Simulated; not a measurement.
A run for the program: R-B3LYP/def2-TZVPPD on NH3 (SMILES N). Files ending in .json are basis or fitting sets from the Basis Set Exchange.

Input:
```yaml
crystal:
  periodic: [false, false, false]
  atoms:
    - {symbol: N, position_ang: [-0.21105797, -0.20862367, 0.53718832]}
    - {symbol: H, position_ang: [-0.71184606, -0.85499415, -0.06195207]}
    - {symbol: H, position_ang: [0.73846623, -0.14825967, 0.18706968]}
    - {symbol: H, position_ang: [-0.16549372, -0.62345653, 1.46245548]}
basis:
  gaussian:
    orbitals: def2-TZVPPD.json
hamiltonian:
  xc: {name: B3LYP}
scf: {lower_state_search: off}
```

Predict the final total energy.

-56.5903 hartree.
